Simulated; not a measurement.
System: 2H WSe2. Method: PBE-D3(BJ) (plane waves, PAW).

Question: Give the computed interlayer binding energy, layer repeat distance and gap between the layers.

Answer: 
- interlayer binding energy: 37.0 meV/Å²
- layer repeat distance: 6.393 Å
- gap between the layers: 3.024 Å

Spin–orbit coupling is not included.

Computing time: roughly 7 core-minutes.
